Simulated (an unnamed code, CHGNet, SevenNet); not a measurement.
## Cubic perovskite KNbO3 (cubic high-temperature phase): properties by level of theory

```json
[
 {"level (code)": "CHGNet 0.3.0", "elastic constant C11 (GPa)": "354", "elastic constant C44 (GPa)": "67.5", "polycrystal shear modulus (GPa)": "89.2"},
 {"level (code)": "SevenNet-0", "elastic constant C11 (GPa)": "371", "elastic constant C44 (GPa)": "79.4", "polycrystal shear modulus (GPa)": "(withheld)"},
 {"level (code)": "LDA (unnamed code)", "elastic constant C11 (GPa)": "453", "elastic constant C44 (GPa)": "95.6", "polycrystal shear modulus (GPa)": "125"},
 {"level (code)": "r²SCAN (unnamed code)", "elastic constant C11 (GPa)": "424", "elastic constant C44 (GPa)": "101", "polycrystal shear modulus (GPa)": "125"},
 {"level (code)": "PBE0 (unnamed code)", "elastic constant C11 (GPa)": "(withheld)", "elastic constant C44 (GPa)": "(withheld)", "polycrystal shear modulus (GPa)": "(withheld)"}
]
```

Task: What belongs in the gaps?

Result: 
- SevenNet-0, polycrystal shear modulus (GPa): 103
- PBE0 (unnamed code), elastic constant C11 (GPa): 437
- PBE0 (unnamed code), elastic constant C44 (GPa): 106
- PBE0 (unnamed code), polycrystal shear modulus (GPa): 130

Caveats: the relaxation could not lower the start's symmetry, so the cell can be a saddle point above a distorted one (CHGNet 0.3.0, SevenNet-0, LDA, r²SCAN, PBE0). The unnamed code's density-functional and Hartree–Fock values are scalar-relativistic unless marked +SOC, with PAW data made under PBE.

Unless a cell is named, each level is at its own relaxed cell (CHGNet 0.3.0 13.36, SevenNet-0 13.36, LDA 12.36, r²SCAN 12.76, PBE0 12.61 Å³/atom).

Computed values are for the static lattice.
